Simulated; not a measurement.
Input:
A basis named .json is the Basis Set Exchange file of that set.

Input:
```yaml
crystal:
  periodic: [false, false, false]
  atoms:
    - {symbol: O, position_ang: [0.33202246, 1.26333195, 0.22164394]}
    - {symbol: C, position_ang: [0.04689931, 0.01703971, 0.00188739]}
    - {symbol: N, position_ang: [0.96756786, -0.88784036, -0.18696653]}
    - {symbol: C, position_ang: [-1.39460548, -0.30999386, -0.02027044]}
    - {symbol: H, position_ang: [0.70599867, -1.84972292, -0.35549509]}
    - {symbol: H, position_ang: [-1.87846756, 0.29343208, -0.79149716]}
    - {symbol: H, position_ang: [-1.57306342, -1.36514710, -0.20795893]}
    - {symbol: H, position_ang: [-1.83354797, -0.02170943, 0.93746522]}
    - {symbol: H, position_ang: [1.95893566, -0.68158913, -0.17512909]}
    - {symbol: H, position_ang: [1.27722700, 1.49068828, 0.23852760]}
basis:
  gaussian:
    orbitals: def2-QZVPP.json
hamiltonian:
  xc: {name: PBE0}
total_charge: 1
```

Q: What final total energy does it print?

A: -209.42131 Eh (PBE0/def2-QZVPP). The basis has 408 functions.

It need not be the lowest isomer of its formula.
